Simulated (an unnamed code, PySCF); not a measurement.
This unnamed-code input computes a CCSD(T)/cc-pVDZ energy:

Unnamed-code input:
```yaml
crystal:
  periodic: [false, false, false]
  atoms:
    - {symbol: C, position_ang: [-0.01202512, 0.01427588, -0.50049704]}
    - {symbol: N, position_ang: [0.01768870, -0.02099952, 0.73622056]}
    - {symbol: H, position_ang: [0.86542630, 0.31503146, -1.08858367]}
    - {symbol: H, position_ang: [-0.91709646, -0.25369010, -1.06197802]}
basis:
  gaussian:
    orbitals: cc-pVDZ
magnetization: {spin_polarized: true, initial_magnetization: 1}
correlation: {method: ccsd_t, electrons: outside_noble_gas}
```

Write an input for the same energy in PySCF and say what it gives.


```python
from pyscf import gto, scf, mp, cc as ccmod

mol = gto.M(
    atom='''
    C    -0.01202512    0.01427588   -0.50049704
    N     0.01768870   -0.02099952    0.73622056
    H     0.86542630    0.31503146   -1.08858367
    H    -0.91709646   -0.25369010   -1.06197802
    ''',
    basis='cc-pvdz',
    charge=0,
    spin=1,
    verbose=4,
)

mf = scf.UHF(mol)
mf.conv_tol = 1e-10
mf.max_cycle = 100
mf.kernel()
mo, _, stable, _ = mf.stability(return_status=True)
if not stable:
    mf.kernel(mf.make_rdm1(mo, mf.mo_occ))
mp2 = mp.MP2(mf, frozen=2).run()
cc = ccmod.CCSD(mf, frozen=2)
cc.max_cycle = 100
cc.kernel()
et = cc.ccsd_t()
print(f'E(CCSD(T)) = {cc.e_tot + et:.9f}')
```
It gives -93.73273 Eh, and the unnamed code -93.73273 Eh, a difference of 0.00 mEh.

It need not be the lowest isomer of its formula.
